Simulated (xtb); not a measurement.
xtb input:

```bash
xtb mol.xyz --gfn 2 --sp --chrg 1 --uhf 1
```
mol.xyz:
```
7

O      1.20658869     0.36799909     0.00068002
C      0.00698858     0.45955660     0.00422978
H     -0.47792835     1.45963378     0.01456184
C     -0.93985031    -0.70428260    -0.00438795
H     -0.39648042    -1.64711033    -0.01432287
H     -1.58858758    -0.65218542     0.87499826
H     -1.59254277    -0.63597468    -0.87972837
```

### Question
Predict the final energy.

### Answer
-9.80019 Eh (GFN2-xTB).
